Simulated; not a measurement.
Lattice constants (Å) in related cells

A. TiB2 (P6/mmm)
B. ZrB2 (P6/mmm)
C. HfB2 (P6/mmm)

Plane-wave PAW calculations with the program, its PAW set soft_1. Each column's cells are at rest at that level. No structure search was made; lower ones may exist. Distinct lengths of the conventional cell; for sheets those of the run's cell.

```csv
cell,PBE,r2SCAN (own geometry)
A,"3.032, 3.224","3.025, 3.224"
B,"3.171, 3.543","3.167, 3.552"
C,"3.145, 3.488","3.136, 3.481"
```

With PBE the first length is lowest for A and highest for B. With r2SCAN (own geometry) the first length is lowest for A and highest for B.
